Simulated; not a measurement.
CaCl₂ (Pnnm, No. 58) was calculated with PBE-D4 (plane waves, PAW).

Run with plane-wave cutoff 500 eV, scalar-relativistic PAW data made under PBE.

Computed at the level's own relaxed cell.

Q: What does this level give for the volume per atom?

A: 
- volume per atom: 27.44 Å³/atom

Computed values are for the static lattice.
